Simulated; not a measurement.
C3H5FO can be A, `FC1CCO1`, or B, `FC1COC1`.

Gas-phase electronic energies from the program, PBE0-D4/def2-TZVP geometries. CCSD(T)/CBS is the MP2 limit (def2-TZVPP, def2-QZVPP) plus CCSD(T) − MP2 in def2-TZVPP, frozen cores. Functionals use def2-TZVPP. B3LYP here is the variant with VWN-RPA as its local correlation; programs differ in this.

Problem. Which isomer does CCSD(T)/CBS put lower? Give the gap. (Best estimate.)

Solution. Computed: A, by 41.5 kJ/mol.

Problem. Give E(B) − E(A) in kJ/mol with PBE-D4, r2SCAN-D4, B2PLYP, B3LYP-D4, HF/def2-TZVPP, ωB97M-V, B3LYP. (An estimate is asked.)

Solution. Computed: PBE-D4 41.9, r2SCAN-D4 43.4, B2PLYP 41.2, B3LYP-D4 39.7, HF/def2-TZVPP 39.3, ωB97M-V 42.0, B3LYP 39.6. None reverses the order clearly.

Largest T1 diagnostic: 0.012.

Wall time of a run on species here: PBE0-D4/def2-TZVP vibrational analysis, 95 s. It ran on 4 threads of Arm Neoverse V1. Shared host; development build.
